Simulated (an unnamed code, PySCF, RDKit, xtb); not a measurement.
# CH5F2N2O+: a search for the lowest isomer, part 2 of 3

Task: start from the formula CH5F2N2O+ (charge +1), draw up candidate structures, narrow them down in stages, and characterise the one that lies lowest at 298.15 K.

xtb, the unnamed code and PySCF; isolated molecules. The steps go on from the part before.

## (7) Ranking at PBE0-D3(BJ)/def2-SVP

```
label     spin  r2SCAN-D4/def2-SVP (kcal/mol)  PBE0-D3(BJ)/def2-SVP, relaxed (kcal/mol)  time
c864b  singlet                            0.0                                       0.0  24 s
c179b  singlet                            0.2                                       0.6  34 s
c751a  singlet                            2.7                                       3.7  27 s
c751c  singlet                            5.8                                       6.9  26 s
c738a  singlet                           15.8                                      16.8  29 s
c482a  singlet                           16.1                                      18.7  20 s
```

c864b: Bond lengths: C1–F2 1.318 Å, C1–F3 1.355 Å, C1–N5 1.443 Å, N4–N5 1.409 Å, C1–O6 1.343 Å, N4–H7 1.037 Å, N4–H8 1.030 Å, N5–H9 1.021 Å, O6–H10 0.971 Å, N4–H11 1.038 Å. Some angles: F2–C1–F3 107.2°, F2–C1–N5 107.2°, F2–C1–O6 114.9°, F3–C1–N5 110.6°, F3–C1–O6 110.4°, N5–C1–O6 106.4°, C1–N5–N4 111.3°, C1–N5–H9 112.5°, N4–N5–H9 111.5°, N5–N4–H7 115.6°.

c179b: Bond lengths: C1–F2 1.361 Å, C1–F3 1.347 Å, C1–N5 1.441 Å, N4–N5 1.410 Å, C1–O6 1.316 Å, N4–H7 1.030 Å, N4–H8 1.035 Å, N4–H9 1.038 Å, N5–H10 1.022 Å, O6–H11 0.970 Å. Some angles: F2–C1–F3 104.5°, F2–C1–N5 109.8°, F2–C1–O6 113.1°, F3–C1–N5 106.7°, F3–C1–O6 115.2°, N5–C1–O6 107.3°, C1–N5–N4 110.5°, C1–N5–H10 112.1°, N4–N5–H10 111.3°, N5–N4–H7 109.8°.

c751a: Bond lengths: C1–F2 1.323 Å, C1–F3 1.324 Å, C1–N5 1.523 Å, N4–N5 1.407 Å, C1–O6 1.321 Å, N4–H7 1.021 Å, N4–H8 1.022 Å, N5–H9 1.033 Å, N5–H10 1.033 Å, O6–H11 0.972 Å. Some angles: F2–C1–F3 108.9°, F2–C1–N5 105.7°, F2–C1–O6 115.2°, F3–C1–N5 106.1°, F3–C1–O6 114.7°, N5–C1–O6 105.4°, C1–N5–N4 117.5°, C1–N5–H9 107.6°, C1–N5–H10 107.9°, N4–N5–H9 108.7°.

c751c: Bond lengths: C1–F2 1.327 Å, C1–F3 1.323 Å, C1–N5 1.528 Å, N4–N5 1.407 Å, C1–O6 1.313 Å, N4–H7 1.020 Å, N4–H8 1.019 Å, N5–H9 1.038 Å, N5–H10 1.032 Å, O6–H11 0.972 Å. Some angles: F2–C1–F3 108.5°, F2–C1–N5 104.1°, F2–C1–O6 115.0°, F3–C1–N5 106.3°, F3–C1–O6 115.4°, N5–C1–O6 106.5°, C1–N5–N4 111.7°, C1–N5–H9 106.7°, C1–N5–H10 105.4°, N4–N5–H9 116.5°.

## (8) Are they minima? Harmonic frequencies

The lowest few in one piece go on as finalists (c738a, c482a drop out). Harmonic vibrations at PBE0-D3(BJ)/def2-SVP test each finalist and give the zero-point energy and the thermal terms. The first, c864b:

Input file input.yaml:

```yaml
crystal:
  periodic: [false, false, false]
  atoms:
    - {symbol: C, position_ang: [-1.118537, -1.732348, 0.525823]}
    - {symbol: F, position_ang: [-1.709536, -2.895959, 0.345085]}
    - {symbol: F, position_ang: [-0.666780, -1.705453, 1.802779]}
    - {symbol: "N", position_ang: [-1.546674, 0.577384, 0.375802]}
    - {symbol: "N", position_ang: [-2.115490, -0.710241, 0.318395]}
    - {symbol: O, position_ang: [-0.118321, -1.466381, -0.330372]}
    - {symbol: H, position_ang: [-1.244134, 0.891975, 1.316675]}
    - {symbol: H, position_ang: [-2.199446, 1.269154, -0.020583]}
    - {symbol: H, position_ang: [-2.906205, -0.799847, 0.958547]}
    - {symbol: H, position_ang: [0.630898, -2.068279, -0.194280]}
    - {symbol: H, position_ang: [-0.707297, 0.551603, -0.233607]}
basis:
  gaussian: {orbitals: def2-SVP}
total_charge: 1
hamiltonian: {xc: pbe0, dispersion: d3bj}
scf: {lower_state_search: off}
phonons: {}
```

Run with:

```sh
$ dft run input.yaml --threads 2 --pin off --max-ram 4350MiB --events-out events.jsonl --progress --plain --runs-dir runs
```

The program printed, shortened:

```text
Warning: RAYON_NUM_THREADS=2 ignored (pool sized by the plan → 2); use --threads N
Functional definition: PBE0
  name "PBE0"
[...]
1192 factors; integrals over basis functions are off by at most 4.0e-4 eV
[...]
mean field -11551.07538901 eV, -424.4941909460 hartree, gradient 3.7e-6 eV, S^2 0.000000; 0 other end points of the search recorded, 0 dependent functions left out
[...]
Atom 10 at    -0.707297     0.551603    -0.233607 Å, force     0.000950    -0.000273    -0.000742 eV/Å
Dipole moment:    -0.087331     1.568176    -0.003853 e Å
Vibrations: 92.16 209.01 259.18 343.29 443.32 462.53 572.28 593.03 670.85 756.40 902.55 1051.79 1143.48 1179.85 1206.58 1248.18 1356.36 1400.27 1524.47 1547.53 1611.51 1632.27 3325.31 3391.09 3474.24 3574.13 3814.69 cm⁻¹, zero-point energy 2.342456 eV
Checks for a lower state left out: stability, starts, cluster_reference, orbital_swaps, neighbouring_geometries, increment
```

Wall time 2.2 min (2 threads of Arm Neoverse V1, shared host).

## (9) Thermal terms of the finalists

At 298.15 K and 1 atm, ideal gas, rigid rotor and harmonic oscillator:

```
label           SMILES     spin  point group  lowest mode (cm⁻¹)  zero-point (kcal/mol)  G − E (kcal/mol)
c864b  [NH3+]NC(O)(F)F  singlet           C1                  92                   54.0              34.8
c179b  [NH3+]NC(O)(F)F  singlet           C1                  91                   53.9              34.7
c751a  N[NH2+]C(O)(F)F  singlet           C1                 100                   53.9              34.8
c751c  N[NH2+]C(O)(F)F  singlet           C1                 108                   53.5              34.3
```

Chiral structures get −RT ln 2 for their mirror image.

## (10) The final energy

Single points at CCSD(T)/def2-SVP + MP2/def2-TZVPP - MP2/def2-SVP on the refined geometries decide the order.

c864b, CCSD(T)/def2-SVP:

Input file input.yaml:

```yaml
crystal:
  periodic: [false, false, false]
  atoms:
    - symbol: C
      position_ang: [-1.118537, -1.732348, 0.525823]
    - symbol: F
      position_ang: [-1.709536, -2.895959, 0.345085]
    - symbol: F
      position_ang: [-0.666780, -1.705453, 1.802779]
    - symbol: "N"
      position_ang: [-1.546674, 0.577384, 0.375802]
    - symbol: N
      position_ang: [-2.115490, -0.710241, 0.318395]
    - symbol: O
      position_ang: [-0.118321, -1.466381, -0.330372]
    - symbol: H
      position_ang: [-1.244134, 0.891975, 1.316675]
    - symbol: H
      position_ang: [-2.199446, 1.269154, -0.020583]
    - symbol: H
      position_ang: [-2.906205, -0.799847, 0.958547]
    - symbol: H
      position_ang: [0.630898, -2.068279, -0.194280]
    - symbol: H
      position_ang: [-0.707297, 0.551603, -0.233607]
basis:
  gaussian:
    orbitals: def2-SVP
total_charge: 1
correlation:
  method: ccsd_t
  frozen_orbitals: {C: 1, F: 1, H: 0, "N": 1, O: 1}
```

Run with:

```sh
$ dft run input.yaml --threads 2 --pin off --max-ram 4350MiB --events-out events.jsonl --progress --plain --runs-dir runs
```

The program printed, shortened:

```text
Warning: RAYON_NUM_THREADS=2 ignored (pool sized by the plan → 2); use --threads N
Functional definition: HF
  name "HF"
[...]
1081 factors; integrals over basis functions are off by at most 1.3e-3 eV
[...]
mean field -11505.62027974 eV, -422.8237464907 hartree, gradient 7.9e-7 eV, S^2 0.000000; 0 other end points of the search recorded, 0 dependent functions left out
6 core orbitals not correlated: weight in the atoms' cores, before any rotation towards them, 1.000 or more for the frozen orbitals, at most 0.000 for the correlated occupied ones
reference -11505.62027974 eV, -422.8237464907 hartree; 19, 19 occupied and 84, 84 virtual orbitals, 1081 factors
second order -27.77876363 eV of doubles, -0.00000000 eV of singles
cycle   1  -27.98466468 eV  change   -2.1e-1 eV  update   1.0e-1
[...]
cycle   9  -28.68981774 eV  change    4.0e-6 eV  update   1.7e-5
perturbative correction -0.66604364 eV, -0.0244766523 hartree
Total energy: -11534.97614112 eV, -423.9025544985 hartree
```

Run time: 21 s. Hardware: 2 threads of Arm Neoverse V1, shared host; peak memory 0.62 GiB.

## (11) c864b at MP2/def2-TZVPP

Input file input.yaml:

```yaml
crystal:
  periodic: [false, false, false]
  atoms:
    - {symbol: C, position_ang: [-1.118537, -1.732348, 0.525823]}
    - {symbol: F, position_ang: [-1.709536, -2.895959, 0.345085]}
    - {symbol: F, position_ang: [-0.666780, -1.705453, 1.802779]}
    - {symbol: N, position_ang: [-1.546674, 0.577384, 0.375802]}
    - {symbol: N, position_ang: [-2.115490, -0.710241, 0.318395]}
    - {symbol: O, position_ang: [-0.118321, -1.466381, -0.330372]}
    - {symbol: H, position_ang: [-1.244134, 0.891975, 1.316675]}
    - {symbol: H, position_ang: [-2.199446, 1.269154, -0.020583]}
    - {symbol: H, position_ang: [-2.906205, -0.799847, 0.958547]}
    - {symbol: H, position_ang: [0.630898, -2.068279, -0.194280]}
    - {symbol: H, position_ang: [-0.707297, 0.551603, -0.233607]}
basis:
  gaussian: {orbitals: def2-TZVPP}
total_charge: 1
correlation: {method: mp2, frozen_orbitals: {C: 1, F: 1, H: 0, "N": 1, O: 1}}
```

Run with:

```sh
$ dft run input.yaml --threads 2 --pin off --max-ram 4350MiB --events-out events.jsonl --progress --plain --runs-dir runs
```

The program printed, shortened:

```text
Warning: RAYON_NUM_THREADS=2 ignored (pool sized by the plan → 2); use --threads N
Functional definition: HF
  name "HF"
[...]
1611 factors; integrals over basis functions are off by at most 8.7e-4 eV
[...]
mean field -11519.65861701 eV, -423.3396458702 hartree, gradient 2.8e-6 eV, S^2 0.000000; 0 other end points of the search recorded, 0 dependent functions left out
6 core orbitals not correlated: weight in the atoms' cores, before any rotation towards them, 1.000 or more for the frozen orbitals, at most 0.000 for the correlated occupied ones
reference -11519.65861701 eV, -423.3396458702 hartree; 19, 19 occupied and 231, 231 virtual orbitals, 1611 factors
second order -35.61419608 eV of doubles, -0.00000000 eV of singles
Total energy: -11555.27281309 eV, -424.6484434358 hartree
```

Run time: 8.4 s. Hardware: 2 threads of Arm Neoverse V1, shared host; peak memory 0.67 GiB.

## (12) c179b at CCSD(T)/def2-SVP

Input file input.yaml:

```yaml
crystal:
  periodic: [false, false, false]
  atoms:
    - {symbol: C, position_ang: [0.069117, 0.827800, -0.432569]}
    - {symbol: F, position_ang: [-1.223921, 0.682643, -0.832981]}
    - {symbol: F, position_ang: [0.298002, 2.153360, -0.508042]}
    - {symbol: N, position_ang: [-0.729005, 1.188407, 1.740168]}
    - {symbol: N, position_ang: [0.192647, 0.464111, 0.956609]}
    - {symbol: O, position_ang: [0.908020, 0.074191, -1.111394]}
    - {symbol: H, position_ang: [-0.572796, 0.988049, 2.738522]}
    - {symbol: H, position_ang: [-0.536815, 2.195867, 1.601807]}
    - {symbol: H, position_ang: [-1.727508, 1.024513, 1.506504]}
    - {symbol: H, position_ang: [0.091904, -0.542105, 1.101446]}
    - {symbol: H, position_ang: [0.807127, 0.205039, -2.067376]}
basis:
  gaussian:
    orbitals: def2-SVP
total_charge: 1
correlation:
  method: ccsd_t
  frozen_orbitals: {C: 1, F: 1, H: 0, "N": 1, O: 1}
```

Run with:

```sh
$ dft run input.yaml --threads 2 --pin off --max-ram 4350MiB --events-out events.jsonl --progress --plain --runs-dir runs
```

The program printed, shortened:

```text
Warning: RAYON_NUM_THREADS=2 ignored (pool sized by the plan → 2); use --threads N
Functional definition: HF
  name "HF"
[...]
1080 factors; integrals over basis functions are off by at most 1.2e-3 eV
[...]
mean field -11505.60366600 eV, -422.8231359472 hartree, gradient 9.9e-7 eV, S^2 0.000000; 0 other end points of the search recorded, 0 dependent functions left out
6 core orbitals not correlated: weight in the atoms' cores, before any rotation towards them, 1.000 or more for the frozen orbitals, at most 0.000 for the correlated occupied ones
reference -11505.60366600 eV, -422.8231359472 hartree; 19, 19 occupied and 84, 84 virtual orbitals, 1080 factors
second order -27.77552628 eV of doubles, -0.00000000 eV of singles
cycle   1  -27.97962084 eV  change   -2.0e-1 eV  update   1.0e-1
[...]
cycle   9  -28.68652366 eV  change   -1.5e-6 eV  update   1.5e-5
perturbative correction -0.66620043 eV, -0.0244824142 hartree
Total energy: -11534.95639009 eV, -423.9018286614 hartree
```

It took 21 s on 2 threads of Arm Neoverse V1, shared host; peak memory 0.62 GiB.

## (13) Putting it together

Energies in kcal/mol from c864b; G adds the thermal terms to the CCSD(T)/def2-SVP + MP2/def2-TZVPP - MP2/def2-SVP energy. The columns left of the relaxed level are at the tight-binding geometries.

```
label           SMILES     spin  GFN2-xTB  HF/STO-3G  r2SCAN-D4/def2-SVP  PBE0-D3(BJ)/def2-SVP  HF/def2-SVP  MP2/def2-SVP  CCSD(T)/def2-SVP + MP2/def2-TZVPP - MP2/def2-SVP    G  share at equilibrium     T1
c864b  [NH3+]NC(O)(F)F  singlet       0.0        0.0                 0.0                   0.0          0.0           0.0                                               0.0  0.0                62.0 %  0.010
c179b  [NH3+]NC(O)(F)F  singlet       0.0        6.7                 0.2                   0.6          0.4           0.5                                               0.4  0.3                37.0 %  0.010
c751a  N[NH2+]C(O)(F)F  singlet       9.4        3.5                 2.7                   3.7          4.8           3.5                                               2.5  2.4                 1.0 %  0.011
c751c  N[NH2+]C(O)(F)F  singlet      12.6        6.2                 5.8                   6.9          7.5           6.6                                               5.2  4.6               < 0.1 %  0.011
```

Lowest found: c864b, `[NH3+]NC(O)(F)F`, a singlet of point group C1. Bond lengths: C1–F2 1.318 Å, C1–F3 1.355 Å, C1–N5 1.443 Å, N4–N5 1.409 Å, C1–O6 1.343 Å, N4–H7 1.037 Å, N4–H8 1.030 Å, N5–H9 1.021 Å, O6–H10 0.971 Å, N4–H11 1.038 Å. Some angles: F2–C1–F3 107.2°, F2–C1–N5 107.2°, F2–C1–O6 114.9°, F3–C1–N5 110.6°, F3–C1–O6 110.4°, N5–C1–O6 106.4°, C1–N5–N4 111.3°, C1–N5–H9 112.5°, N4–N5–H9 111.5°, N5–N4–H7 115.6°.

```xyz
11

C    -1.1185   -1.7323    0.5258
F    -1.7095   -2.8960    0.3451
F    -0.6668   -1.7055    1.8028
N    -1.5467    0.5774    0.3758
N    -2.1155   -0.7102    0.3184
O    -0.1183   -1.4664   -0.3304
H    -1.2441    0.8920    1.3167
H    -2.1994    1.2692   -0.0206
H    -2.9062   -0.7998    0.9585
H     0.6309   -2.0683   -0.1943
H    -0.7073    0.5516   -0.2336
```

## (14) Density, orbitals and dipole (PBE0/def2-SVPD)

Input file input.yaml:

```yaml
crystal:
  periodic: [false, false, false]
  atoms:
    - {symbol: C, position_ang: [-1.118537, -1.732348, 0.525823]}
    - {symbol: F, position_ang: [-1.709536, -2.895959, 0.345085]}
    - {symbol: F, position_ang: [-0.666780, -1.705453, 1.802779]}
    - {symbol: "N", position_ang: [-1.546674, 0.577384, 0.375802]}
    - {symbol: N, position_ang: [-2.115490, -0.710241, 0.318395]}
    - {symbol: O, position_ang: [-0.118321, -1.466381, -0.330372]}
    - {symbol: H, position_ang: [-1.244134, 0.891975, 1.316675]}
    - {symbol: H, position_ang: [-2.199446, 1.269154, -0.020583]}
    - {symbol: H, position_ang: [-2.906205, -0.799847, 0.958547]}
    - {symbol: H, position_ang: [0.630898, -2.068279, -0.194280]}
    - {symbol: H, position_ang: [-0.707297, 0.551603, -0.233607]}
basis:
  gaussian: {orbitals: def2-SVPD}
output: {forces: true, orbitals: {seedname: orbitals}}
total_charge: 1
hamiltonian: {xc: {name: PBE0}}
```

Run with:

```sh
$ dft run input.yaml --threads 2 --pin off --max-ram 4350MiB --events-out events.jsonl --progress --plain --runs-dir runs
```

The program printed, shortened:

```text
Warning: RAYON_NUM_THREADS=2 ignored (pool sized by the plan → 2); use --threads N
Functional definition: PBE0
  name "PBE0"
[...]
1394 factors; their error is unknown
[...]
mean field -11551.87627640 eV, -424.5236230149 hartree, gradient 6.0e-5 eV, S^2 0.000000; 0 other end points of the search recorded, 0 dependent functions left out
[...]
reference -11551.87631262 eV, -424.5236243456 hartree; 25, 25 occupied and 144, 144 virtual orbitals, 1394 factors
[...]
Atom 6 at    -1.244134     0.891975     1.316675 Å, force    -0.062765    -0.069509    -0.078566 eV/Å
Atom 7 at    -2.199446     1.269154    -0.020583 Å, force     0.045239    -0.106965     0.039440 eV/Å
Atom 8 at    -2.906205    -0.799847     0.958547 Å, force     0.078894     0.003946    -0.048640 eV/Å
Atom 9 at     0.630898    -2.068279    -0.194280 Å, force    -0.054288     0.095720    -0.068890 eV/Å
Atom 10 at    -0.707297     0.551603    -0.233607 Å, force    -0.097685     0.006108     0.050453 eV/Å
Dipole moment:    -0.101439     1.547915    -0.029929 e Å
```

Run time: 6.6 s. Hardware: 2 threads of Arm Neoverse V1, shared host.

## (15) Frequencies after a tight-binding relaxation (GFN2-xTB)

Input file start.xyz:

```xyz
11
c864b
C     -1.118537    -1.732348     0.525823
F     -1.709536    -2.895959     0.345085
F     -0.666780    -1.705453     1.802779
N     -1.546674     0.577384     0.375802
N     -2.115490    -0.710241     0.318395
O     -0.118321    -1.466381    -0.330372
H     -1.244134     0.891975     1.316675
H     -2.199446     1.269154    -0.020583
H     -2.906205    -0.799847     0.958547
H      0.630898    -2.068279    -0.194280
H     -0.707297     0.551603    -0.233607
```

Run with:

```sh
$ xtb start.xyz --gfn 2 --ohess tight --chrg 1
```

The program printed, shortened:

```text
[...]
         ::                     SUMMARY                     ::
         :::::::::::::::::::::::::::::::::::::::::::::::::::::
         :: total energy             -23.581152924308 Eh    ::
         :: gradient norm              0.000144912938 Eh/a0 ::
         :: HOMO-LUMO gap              8.396592427885 eV    ::
         ::.................................................::
         :: SCC energy               -23.709479937148 Eh    ::
         :: -> isotropic ES            0.179753326795 Eh    ::
         :: -> anisotropic ES         -0.005796376544 Eh    ::
         :: -> anisotropic XC         -0.002797744869 Eh    ::
         :: -> dispersion             -0.004471828637 Eh    ::
         :: repulsion energy           0.128327012839 Eh    ::
         :: add. restraining           0.000000000000 Eh    ::
         :: total charge               1.000000000000 e     ::
         :::::::::::::::::::::::::::::::::::::::::::::::::::::
[...]
          | TOTAL ENERGY              -23.581152924309 Eh   |
          | TOTAL ENTHALPY            -23.496262652080 Eh   |
          | TOTAL FREE ENERGY         -23.534135652556 Eh   |
          | GRADIENT NORM               0.000145026482 Eh/α |
[...]
```

## (16) Electronic excitations (TD-B3LYP/def2-SVPD)

An in-house driver calls PySCF's response routines at TD-B3LYP/def2-SVPD; it has no typed input.

The program printed:

```text
coarse grid: 9568 points
cycle   1  E = -424.7289369186  dE =  1.373e+00  |g| = 9.580e-01  |ddm| = 4.056e+00
cycle   2  E = -424.5548211895  dE =  1.741e-01  |g| = 1.432e+00  |ddm| = 2.115e+00
cycle   3  E = -424.8961369072  dE = -3.413e-01  |g| = 6.246e-02  |ddm| = 1.241e+00
cycle   4  E = -424.8966138530  dE = -4.769e-04  |g| = 3.794e-02  |ddm| = 1.908e-01
cycle   5  E = -424.8968743370  dE = -2.605e-04  |g| = 9.631e-03  |ddm| = 6.676e-02
cycle   6  E = -424.8968918384  dE = -1.750e-05  |g| = 1.169e-03  |ddm| = 1.141e-02
cycle   7  E = -424.8968920393  dE = -2.009e-07  |g| = 6.317e-04  |ddm| = 1.820e-03
final grid: 94472 points
cycle   8  E = -424.9498117897  dE = -3.914e-05  |g| = 5.859e-03  |ddm| = 6.399e-02
cycle   9  E = -424.9498056125  dE =  6.177e-06  |g| = 8.277e-03  |ddm| = 1.449e-02
cycle  10  E = -424.9498183926  dE = -1.278e-05  |g| = 5.242e-04  |ddm| = 8.059e-03
cycle  11  E = -424.9498184285  dE = -3.587e-08  |g| = 2.421e-04  |ddm| = 6.460e-04
cycle  12  E = -424.9498184382  dE = -9.674e-09  |g| = 4.645e-05  |ddm| = 2.245e-04
cycle  13  E = -424.9498184385  dE = -3.459e-10  |g| = 1.852e-05  |ddm| = 7.668e-05
converged SCF energy = -424.9498184385

Static polarisability (au): isotropic 34.713, principal 30.756 34.200 39.183

Singlet excitations
state   eV       nm        f      main configurations
  1   7.4158    167.2   0.00824   H->L 0.99
  2   8.5200    145.5   0.00889   H->L+1 0.95
  3   8.5576    144.9   0.00677   H-1->L 0.96
  4   8.9946    137.8   0.00866   H->L+2 0.94
  5   9.1237    135.9   0.03577   H->L+3 0.97
  6   9.6116    129.0   0.00656   H->L+4 0.47, H-1->L+1 0.23, H->L+5 0.14
  7   9.7496    127.2   0.00642   H-1->L+1 0.59, H->L+5 0.20, H->L+4 0.12
  8   9.8207    126.2   0.02076   H-2->L 0.97

Triplet excitations (Tamm-Dancoff, eV): 7.1379 7.7917 8.4217
```

The roots found:

```
excited state  energy (eV)  strength
            1        7.416    0.0082
            2        8.520    0.0089
            3        8.558    0.0068
            4        8.995    0.0087
            5        9.124    0.0358
            6        9.612    0.0066
            7        9.750    0.0064
            8        9.821    0.0208
```

[end of part 2 of 3]
